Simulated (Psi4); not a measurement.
**One shape, several levels: C4H6 (Bicyclo[1.1.0]butane)**

Wanted: a comparison of 5 runs (B2PLYP/cc-pVDZ, DSD-PBEP86/cc-pVDZ, wB97M-V/cc-pVDZ, wB97X/cc-pVDZ, MP3/cc-pVDZ) of C4H6 (Bicyclo[1.1.0]butane). 

The results are computed with Psi4 1.11.

1 further run of the same task is left out (set aside as unsound or not needed). Runs told in other sessions of the task aren't counted.

**1. The system as given**

C4H6 has 10 atoms, charge 0, and is taken as a singlet. SMILES: `C1C2CC12`. The C1–H5 distance was set to 1.955 Å, away from the relaxed value. At this shape a bond of the SMILES string is far longer than usual.

Bond lengths: C1–C2 1.489 Å, C2–C3 1.489 Å, C1–C4 1.489 Å, C2–C4 1.478 Å, C3–C4 1.489 Å, C1–H6 1.091 Å, C2–H7 1.078 Å, C3–H8 1.091 Å, C3–H9 1.086 Å, C4–H10 1.078 Å. Some angles: C1–C2–C3 98.3°, C1–C2–C4 60.3°, C3–C2–C4 60.3°, C2–C1–C4 59.5°, C2–C3–C4 59.5°, C1–C4–C2 60.3°, C1–C4–C3 98.3°, C2–C4–C3 60.3°, C1–C2–H7 130.1°, C3–C2–H7 130.1°.

**2. A single-point energy at B2PLYP/cc-pVDZ (density fitting for correlation) (run 1)**

The input, calc.in:

```
memory 2200 mb

molecule {
  0 1
  C
  C 1 R2
  C 2 R3 1 A3
  C 2 R4 3 A4 1 D4
  H 1 R5 2 A5 4 D5
  H 1 R6 2 A6 4 D6
  H 2 R7 4 A7 3 D7
  H 3 R8 2 A8 7 D8
  H 3 R9 8 A9 2 D9
  H 4 R10 2 A10 7 D10

  R2 = 1.489282
  R3 = 1.489277
  A3 = 98.33979
  R4 = 1.477562
  A4 = 60.26038
  D4 = 48.61164
  R5 = 1.9549
  A5 = 116.96331
  D5 = 106.90453
  R6 = 1.090876
  A6 = 119.06865
  D6 = -108.51662
  R7 = 1.07762
  A7 = 129.71318
  D7 = -119.37528
  R8 = 1.090878
  A8 = 119.06915
  D8 = -132.74394
  R9 = 1.086054
  A9 = 114.49021
  D9 = -145.41238
  R10 = 1.077629
  A10 = 129.72603
  D10 = -0.00017
  symmetry c1
}

set reference rks
set puream true
set e_convergence 1e-09
set d_convergence 1e-08
set scf_type pk
set dft_radial_points 99
set dft_spherical_points 590
set num_frozen_docc 4

result, w = energy("b2plyp/cc-pVDZ", return_wfn=True)
```

Launch:

```bash
$ psi4 calc.in calc.out -n 1
```

calc.out:

```text
[...]
  Running in c1 symmetry.
[...]
  Nuclear repulsion =  114.547083225924709
[...]
  Multiplicity = 1
[...]
  Nalpha       = 15
  Nbeta        = 15
[...]
    Number of basis functions: 86
[...]
   @RKS iter   1:  -155.18644993024867    8.90980e-02   7.30708e-03 ADIIS/DIIS
[...]
   @RKS iter  12:  -155.45219166104465   -2.72848e-12   2.83786e-09 DIIS
[...]
    Orbital Energies [Eh]
    ---------------------
    Doubly Occupied:
       1A    -10.696138     2A    -10.650926     3A    -10.648029
       4A    -10.647567     5A     -1.066572     6A     -0.785776
       7A     -0.672646     8A     -0.668207     9A     -0.578939
      10A     -0.512761    11A     -0.484734    12A     -0.394464
      13A     -0.377488    14A     -0.336910    15A     -0.297583
[...]
  @RKS Final Energy:  -155.45219166104465
   => Energetics <=
    Nuclear Repulsion Energy =            114.5470832259247089
    One-Electron Energy =                -434.1720886492506679
    Two-Electron Energy =                 175.5574268182428455
    DFT Exchange-Correlation Energy =     -11.3846130559615499
    Empirical Dispersion Energy =           0.0000000000000000
    VV10 Nonlocal Energy =                  0.0000000000000000
    Total Energy =                       -155.4521916610446510
[...]
 Multipole Moments:
 ------------------------------------------------------------------------------------
     Multipole            Electronic (a.u.)      Nuclear  (a.u.)        Total (a.u.)
 ------------------------------------------------------------------------------------
 L = 1.  Multiply by 2.5417464519 to convert [e a0] to [Debye]
 Dipole X            :          0.1061202           -0.2081778           -0.1020576
 Dipole Y            :         -0.8243463            0.5484946           -0.2758517
 Dipole Z            :          0.8143286           -0.3610761            0.4532525
 Magnitude           :                                                    0.5403219
[...]
```

Wall time 31 s (1 thread of Intel Xeon Platinum 8259CL at 2.50GHz (Skylake/Cascade Lake), shared host); peak memory 1 GiB.

**3. The energy at DSD-PBEP86/cc-pVDZ (density fitting for correlation) (run 2)**

The input, c4h6.xyz:

```xyz
10
C4H6
C     -0.435736     0.621911     0.304974
C     -0.415456    -0.857899     0.471444
C      0.298944    -0.918659     1.776774
C      0.826914    -0.081579     0.663884
H     -0.581140     1.306650    -1.520300
H     -0.934436     1.233231     1.058364
H     -0.636166    -1.639649    -0.236666
H     -0.142086    -0.428249     2.645684
H      0.836594    -1.835099     2.001684
H      1.764184    -0.139629     0.135264
```

The input, c4h6_ase.py:

```python
import numpy as np
from ase.calculators.psi4 import Psi4
from ase.io import read

mol = read('c4h6.xyz')
calc = Psi4(atoms=mol, method='dsd-pbep86', basis='cc-pVDZ', memory='2200MB', num_threads=1, charge=0, multiplicity=1, label='calc', reference='rks')
calc.psi4.set_options({'puream': True, 'e_convergence': 1e-09, 'd_convergence': 1e-08, 'scf_type': 'pk', 'dft_radial_points': 99, 'dft_spherical_points': 590, 'num_frozen_docc': 4})
mol.calc = calc

print(f'energy: {mol.get_potential_energy():.6f} eV')
```

Launch:

```bash
$ python c4h6_ase.py
```

calc.dat:

```text
[...]
  Running in c1 symmetry.
[...]
  Nuclear repulsion =  114.547082815077303
[...]
  Multiplicity = 1
[...]
  Nalpha       = 15
  Nbeta        = 15
[...]
    Number of basis functions: 86
[...]
   @RKS iter   1:  -154.99168803030088    5.64654e-03   5.87566e-03 DIIS/ADIIS
[...]
   @RKS iter  12:  -155.17114208590584   -4.23483e-12   3.19431e-09 DIIS
[...]
    Orbital Energies [Eh]
    ---------------------
    Doubly Occupied:
       1A    -10.940577     2A    -10.890494     3A    -10.887267
       4A    -10.886705     5A     -1.143507     6A     -0.847655
       7A     -0.728341     8A     -0.722183     9A     -0.623816
      10A     -0.554448    11A     -0.525094    12A     -0.430794
      13A     -0.411519    14A     -0.365757    15A     -0.325992
[...]
  @RKS Final Energy:  -155.17114208590584
   => Energetics <=
    Nuclear Repulsion Energy =            114.5470828150773031
    One-Electron Energy =                -434.0093359313792689
    Two-Electron Energy =                 171.0780368120578032
    DFT Exchange-Correlation Energy =      -6.7869257816616981
    Empirical Dispersion Energy =           0.0000000000000000
    VV10 Nonlocal Energy =                  0.0000000000000000
    Total Energy =                       -155.1711420859058421
[...]
 Multipole Moments:
 ------------------------------------------------------------------------------------
     Multipole            Electronic (a.u.)      Nuclear  (a.u.)        Total (a.u.)
 ------------------------------------------------------------------------------------
 L = 1.  Multiply by 2.5417464519 to convert [e a0] to [Debye]
 Dipole X            :          0.3205048           -0.0874619            0.2330429
 Dipole Y            :         -0.7266102            0.2927309           -0.4338793
 Dipole Z            :          0.8632605           -0.6174297            0.2458308
 Magnitude           :                                                    0.5504480
[...]
```

Standard output:

```text
energy: -4230.633616 eV
```

It took 31 s on 1 thread of Intel Xeon Platinum 8259CL at 2.50GHz (Skylake/Cascade Lake), shared host; peak memory 1 GiB.

Runs 3 to 4 aren't shown in full; the table further down has their settings and results.

**4. The energy at MP3/cc-pVDZ (run 5)**

The input, job.dat:

```
memory 2.2 GB

molecule m {
  C     -0.435736     0.621911     0.304974
  C     -0.415456    -0.857899     0.471444
  C      0.298944    -0.918659     1.776774
  C      0.826914    -0.081579     0.663884
  H     -0.581140     1.306650    -1.520300
  H     -0.934436     1.233231     1.058364
  H     -0.636166    -1.639649    -0.236666
  H     -0.142086    -0.428249     2.645684
  H      0.836594    -1.835099     2.001684
  H      1.764184    -0.139629     0.135264
  units angstrom
  symmetry c1
  no_reorient
  no_com
}

set basis cc-pVDZ
set reference rhf
set puream true
set e_convergence 1e-09
set d_convergence 1e-08
set scf_type pk
set num_frozen_docc 4
set mp_type conv

energy('mp3')
```

Launch:

```bash
$ psi4 -n 1 job.dat job.out
```

job.out:

```text
[...]
  Running in c1 symmetry.
[...]
  Nuclear repulsion =  114.547082815077303
[...]
  Multiplicity = 1
[...]
  Nalpha       = 15
  Nbeta        = 15
[...]
    Number of basis functions: 86
[...]
   @RHF iter   1:  -154.61729178279631   -7.74150e-02   4.50398e-03 DIIS/ADIIS
[...]
   @RHF iter  12:  -154.73656228471222   -1.21929e-11   6.37597e-09 DIIS
[...]
    Orbital Energies [Eh]
    ---------------------
    Doubly Occupied:
       1A    -11.316471     2A    -11.261141     3A    -11.255873
       4A    -11.255151     5A     -1.241261     6A     -0.926423
       7A     -0.799289     8A     -0.790975     9A     -0.680077
      10A     -0.607113    11A     -0.576649    12A     -0.476480
      13A     -0.451237    14A     -0.397841    15A     -0.358397
[...]
  @RHF Final Energy:  -154.73656228471222
   => Energetics <=
    Nuclear Repulsion Energy =            114.5470828150773031
    One-Electron Energy =                -433.7785363331306598
    Two-Electron Energy =                 164.4948912333411215
    Total Energy =                       -154.7365622847122211
[...]
 Multipole Moments:
 ------------------------------------------------------------------------------------
     Multipole            Electronic (a.u.)      Nuclear  (a.u.)        Total (a.u.)
 ------------------------------------------------------------------------------------
 L = 1.  Multiply by 2.5417464519 to convert [e a0] to [Debye]
 Dipole X            :         -3.4511825            3.6943125            0.2431300
 Dipole Y            :         16.3908815          -16.8565479           -0.4656664
 Dipole Z            :        -43.8850859           44.1940536            0.3089677
 Magnitude           :                                                    0.6094411
[...]
	SCS-MP2 Total Energy (a.u.)        :  -155.29542650881464
	SOS-MP2 Total Energy (a.u.)        :  -155.29268967944770
[...]
	SOS-PI-MP2 Total Energy (a.u.)     :  -155.33546870981195
[...]
	MP2 Total Energy (a.u.)            :  -155.30090016754858
[...]
	SCS-MP3 Total Energy (a.u.)        :  -155.30393814920370
[...]
	MP3 Total Energy (a.u.)            :  -155.33494672910476
[...]
```

Run time: 11 s. Hardware: 1 thread of Intel Xeon Platinum 8259CL at 2.50GHz (Skylake/Cascade Lake), shared host; peak memory 0.57 GiB.

**5. Overview of the runs**

```tsv
run	level	fitting correlation	frozen core orbitals	energy (Eh)	HOMO energy (eV)	LUMO energy (eV)	HOMO–LUMO gap (eV)	wall time
1	B2PLYP/cc-pVDZ (density fitting for correlation)	density fitting	4	-155.641256	-8.10	-0.25	7.85	31 s
2	DSD-PBEP86/cc-pVDZ (density fitting for correlation)	density fitting	4	-155.472919	-8.87	0.60	9.47	31 s
3	wB97M-V/cc-pVDZ	–	0	-155.741601	-9.28	0.44	9.72	5.5 min
4	wB97X/cc-pVDZ	–	0	-155.786485	-9.45	0.57	10.02	56 s
5	MP3/cc-pVDZ	none	4	-155.334947	-9.75	2.12	11.87	11 s
```

**6. Results**

| quantity | value |
| --- | --- |
| run 5: total energy | -155.33495 Eh |
| run 5: HOMO energy (Hartree–Fock orbitals) | -9.75 eV |
| run 5: LUMO energy (Hartree–Fock orbitals) | 2.12 eV |
| run 5: HOMO–LUMO gap (Hartree–Fock orbitals) | 11.87 eV |
| run 5: correlation energy (4 core orbitals frozen) | -598.4 mEh |

Over runs 1, 2, 3, 4 the HOMO–LUMO gap runs from 7.85 eV (B2PLYP/cc-pVDZ) to 10.02 eV (wB97X/cc-pVDZ). A double hybrid's value is that of its SCF part. Totals of different functionals can't be ranked against each other. In all runs a closed-shell determinant meets a far-stretched bond; if it breaks into open shells, such a determinant describes it badly, and no broken-symmetry solution was shown. All runs together took 7.7 min, the longest 5.5 min.
